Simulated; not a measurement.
Input for the program: R-wB97X-V/def2-TZVPP on C2H7N (SMILES CCN), a point of a torsion scan.

Input:
```yaml
crystal:
  periodic: [false, false, false]
  atoms:
    - {symbol: C, position_ang: [1.03488014, 0.44779445, -0.00497687]}
    - {symbol: C, position_ang: [-0.09369073, -0.56415793, -0.19977680]}
    - {symbol: N, position_ang: [-1.38561383, 0.11183807, -0.09104934]}
    - {symbol: H, position_ang: [2.00182076, -0.04240038, -0.08723773]}
    - {symbol: H, position_ang: [0.96579660, 1.22756895, -0.75801288]}
    - {symbol: H, position_ang: [0.95247967, 0.90999557, 0.97461964]}
    - {symbol: H, position_ang: [0.00142299, -1.35301062, 0.55476122]}
    - {symbol: H, position_ang: [0.01802496, -1.03526368, -1.18249034]}
    - {symbol: H, position_ang: [-1.93011562, 0.02311249, -0.93825365]}
    - {symbol: H, position_ang: [-1.93584618, -0.24762593, 0.67717413]}
basis:
  gaussian:
    orbitals: def2-TZVPP
hamiltonian:
  xc: {name: wB97X-V}
scf: {lower_state_search: off}
```

The head of its log:

```
WARN dft: RAYON_NUM_THREADS=2 ignored (pool sized by the plan → 2); use --threads N
Functional definition: wB97X-V
these checks for a lower state are left out or cut short: stability, starts, cluster_reference, orbital_swaps, neighbouring_geometries, increment
integrals: 0.10 GiB planned
928 factors; their error is unknown
integrals: 0.13 GiB planned
255 factors; integrals over basis functions are off by at most 1.1e-5 eV
mean field: 1.01 GiB planned
mean field evaluation 1: about -3673.7822 eV, gradient 4.8e1 eV
mean field evaluation 2: about -3675.3477 eV, gradient 4.0e1 eV
```

Question: Predict the final total energy.

Answer: -135.1824 hartree.
